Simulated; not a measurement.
Zinc-blende HgS (metastable phase) was calculated with r²SCAN0 (plane waves, PAW).

Settings: plane-wave cutoff 520 eV, 8×8×8 k mesh, Fermi–Dirac smearing 0.01 eV, scalar-relativistic PAW data made under PBE.

The direct gap at Γ against volume; x = 100 ln(V/25.489 Å³). One gap is withheld.

```csv
V (Å³/atom),x,gap (eV)
24.263,-4.93,1.207
24.902,-2.33,1.161
25.489,0.00,1.119
26.179,2.67,1.068
26.817,5.08,?
```

Q: Fit a straight line to the rows shown, give the volume deformation potential and predict the withheld gap.

A: Means of the 4 rows: x̄ = -1.147, ȳ = 1.1387 eV. Σ(x − x̄)(y − ȳ) = -0.5772 and Σ(x − x̄)² = 31.596, so the slope is -0.0183 eV per unit of x, and dE_g/d ln V = -1.8 eV. At x = 5.08: 1.1387 + (-0.0183) × (5.08 − (-1.147)) = 1.025 eV. The run gives 1.021 eV, 0.004 eV below the line.

Spin–orbit coupling is not included.
